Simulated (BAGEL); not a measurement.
# CH4ClSi (SMILES [CH2][SiH2]Cl) at ROHF/6-31G(d) (density fitting with qzvpp-jkfit, spherical functions)

What is the energy change on altering one bond length of CH4ClSi at ROHF/6-31G* (density fitting with qzvpp-jkfit, spherical functions)? 

The calculation is run with BAGEL 1.2.2.

3 further runs of the same task are left out: 1 that didn't finish, 2 set aside as unsound or not needed.

### Step 1. The molecule

The species is CH4ClSi (7 atoms), meant as a doublet with charge 0. SMILES: `[CH2][SiH2]Cl`. Geometry: relaxed at PBE0-D4/def2-TZVP. This is one conformer, not always the lowest.

Bond lengths: C1–Si2 1.832 Å, Si2–Cl3 2.067 Å, C1–H4 1.085 Å, C1–H5 1.085 Å, Si2–H6 1.482 Å, Si2–H7 1.481 Å. Angles: C1–Si2–Cl3 110.1°, C1–Si2–H6 111.0°, C1–Si2–H7 111.0°, Cl3–Si2–H6 106.8°, Cl3–Si2–H7 106.9°, Si2–C1–H4 122.4°, Si2–C1–H5 122.3°, H6–Si2–H7 110.8°, H4–C1–H5 115.1°.

### Step 2. The energy at ROHF/6-31G(d) (density fitting with qzvpp-jkfit, spherical functions)

hf.json

```json
{ "bagel" : [

{
  "title" : "molecule",
  "basis" : "6-31gs.json",
  "df_basis" : "qzvpp-jkfit",
  "angstrom" : true,
  "geometry" : [
    { "atom" : "C", "xyz" : [   -0.956100,    0.088100,   -0.602700 ] },
    { "atom" : "Si", "xyz" : [    0.657000,    0.049300,    0.264700 ] },
    { "atom" : "Cl", "xyz" : [    0.631500,   -1.390200,    1.747300 ] },
    { "atom" : "H", "xyz" : [   -1.161100,   -0.521500,   -1.476700 ] },
    { "atom" : "H", "xyz" : [   -1.796100,    0.671900,   -0.240300 ] },
    { "atom" : "H", "xyz" : [    0.934800,    1.344000,    0.929100 ] },
    { "atom" : "H", "xyz" : [    1.751200,   -0.309700,   -0.667000 ] }
  ]
},
{
  "title" : "rohf",
  "nopen" : 1
},
{
  "title" : "print",
  "file" : "orbitals.molden",
  "orbitals" : true
}

]}
```

The basis set 6-31G* is read from a file made from the Basis Set Exchange's data (not shown).

Started as:

```sh
$ BAGEL_NUM_THREADS=1 BAGEL hf.json > hf.out
```

Log:

```text
* using 1 threads per process

  ===============================================================
  ===============================================================

  *** Geometry ***

  { "atom" : "C", "xyz" : [     -1.806767,      0.166485,     -1.138938 ] },
  { "atom" : "Si", "xyz" : [      1.241550,      0.093163,      0.500211 ] },
  { "atom" : "Cl", "xyz" : [      1.193362,     -2.627097,      3.301918 ] },
  { "atom" : "H", "xyz" : [     -2.194161,     -0.985492,     -2.790559 ] },
  { "atom" : "H", "xyz" : [     -3.394137,      1.269707,     -0.454101 ] },
  { "atom" : "H", "xyz" : [      1.766516,      2.539792,      1.755745 ] },
  { "atom" : "H", "xyz" : [      3.309288,     -0.585248,     -1.260447 ] },

  Number of auxiliary basis functions:      403

  Since a DF basis is specified, we compute 2- and 3-index integrals:
    o Being stored without compression. Storage requirement is 0.011 GB

  Number of basis functions:       58
  Number of electrons      :       41

    * METHOD: MOLECULE                             0.15

  *** Open-shell HF ***

  === Nuclear Repulsion ===
   138.1738606608

      * DIIS with orbital gradients will be used.

  === ROHF iteration (6-31gs.json) ===
      0       -788.53463682          0.02362463           0.06
      1       -788.59172159          0.00716252           0.06
      2       -788.59758632          0.00248276           0.06
      3       -788.59831330          0.00066075           0.06
      4       -788.59840370          0.00010867           0.06
      5       -788.59841554          0.00003458           0.06
      6       -788.59841687          0.00001389           0.06
      7       -788.59841706          0.00000747           0.06
      8       -788.59841709          0.00000287           0.06
      9       -788.59841709          0.00000078           0.06
     10       -788.59841708          0.00000029           0.06
     11       -788.59841708          0.00000011           0.06
     12       -788.59841708          0.00000005           0.06
     13       -788.59841708          0.00000002           0.06
     14       -788.59841708          0.00000001           0.06
    * SCF iteration converged.

    * S^2 (ROHF) is 0.7500

    * Permanent dipole moment:
           (    0.311303,    -0.550999,     0.734195) a.u.

    * METHOD: ROHF                                 1.04

    * METHOD: PRINT                                0.01

  ===============================================================
```

Wall time 1.3 s (1 thread of Arm Neoverse V1, shared host).

### Step 3. The distorted shape, same level

hf.json

```json
{ "bagel": [

{
  "title": "molecule",
  "basis": "6-31gs.json",
  "df_basis": "qzvpp-jkfit",
  "angstrom": "true",
  "geometry": [
    { "atom": "C", "xyz": [   -0.925351,    0.179538,   -0.471602 ] },
    { "atom": "Si", "xyz": [    0.687749,    0.140738,    0.395798 ] },
    { "atom": "Cl", "xyz": [    0.662249,   -1.298762,    1.878398 ] },
    { "atom": "H", "xyz": [   -1.161100,   -0.521500,   -1.476700 ] },
    { "atom": "H", "xyz": [   -1.765351,    0.763338,   -0.109202 ] },
    { "atom": "H", "xyz": [    0.965549,    1.435438,    1.060198 ] },
    { "atom": "H", "xyz": [    1.781949,   -0.218262,   -0.535902 ] }
  ]
},
{
  "title": "rohf",
  "nopen": 1
},
{
  "title": "print",
  "file": "orbitals.molden",
  "orbitals": "true"
}

]}
```

The basis set 6-31G* is read from a file made from the Basis Set Exchange's data (not shown).

Started as:

```sh
$ BAGEL_NUM_THREADS=1 BAGEL hf.json > hf.out
```

Log:

```text
* using 1 threads per process

  ===============================================================
  ===============================================================

  *** Geometry ***

  { "atom" : "C", "xyz" : [     -1.748660,      0.339278,     -0.891199 ] },
  { "atom" : "Si", "xyz" : [      1.299657,      0.265956,      0.747950 ] },
  { "atom" : "Cl", "xyz" : [      1.251469,     -2.454304,      3.549658 ] },
  { "atom" : "H", "xyz" : [     -2.194161,     -0.985492,     -2.790559 ] },
  { "atom" : "H", "xyz" : [     -3.336030,      1.442500,     -0.206362 ] },
  { "atom" : "H", "xyz" : [      1.824623,      2.712585,      2.003484 ] },
  { "atom" : "H", "xyz" : [      3.367396,     -0.412455,     -1.012708 ] },

  Number of auxiliary basis functions:      403

  Since a DF basis is specified, we compute 2- and 3-index integrals:
    o Being stored without compression. Storage requirement is 0.011 GB

  Number of basis functions:       58
  Number of electrons      :       41

    * METHOD: MOLECULE                             0.17

  *** Open-shell HF ***

  === Nuclear Repulsion ===
   137.5571367005

      * DIIS with orbital gradients will be used.

  === ROHF iteration (6-31gs.json) ===
      0       -788.52023457          0.02293774           0.07
      1       -788.57617291          0.00699518           0.07
      2       -788.58207302          0.00247984           0.10
      3       -788.58283033          0.00069346           0.08
      4       -788.58293932          0.00012245           0.08
      5       -788.58295304          0.00003295           0.08
      6       -788.58295452          0.00001276           0.08
      7       -788.58295468          0.00000678           0.07
      8       -788.58295471          0.00000279           0.08
      9       -788.58295471          0.00000066           0.09
     10       -788.58295470          0.00000026           0.07
     11       -788.58295470          0.00000011           0.07
     12       -788.58295470          0.00000005           0.07
     13       -788.58295470          0.00000002           0.07
     14       -788.58295470          0.00000001           0.07
    * SCF iteration converged.

    * S^2 (ROHF) is 0.7500

    * Permanent dipole moment:
           (    0.297336,    -0.565095,     0.704384) a.u.

    * METHOD: ROHF                                 1.34

    * METHOD: PRINT                                0.01

  ===============================================================
```

Run time: 1.7 s. Hardware: 1 thread of Arm Neoverse V1, shared host.

### Step 4. Results

Level: ROHF/6-31G* (density fitting with qzvpp-jkfit, spherical functions).

```
                                                         quantity          value
                                        first shape: total energy  -788.59842 Eh
                                       first shape: dipole moment         2.46 D
                                                first shape: ⟨S²⟩          0.750
                                    distorted shape: total energy  -788.58295 Eh
                                   distorted shape: dipole moment         2.42 D
                                            distorted shape: ⟨S²⟩          0.750
energy change with the C1–H4 bond stretched from 1.085 to 1.248 Å       0.421 eV
```

**Reading.** With the C1–H4 bond stretched from 1.085 to 1.248 Å the energy rises by 0.42 eV (9.7 kcal/mol). The first shape isn't relaxed at this level, so the change isn't measured from a minimum.
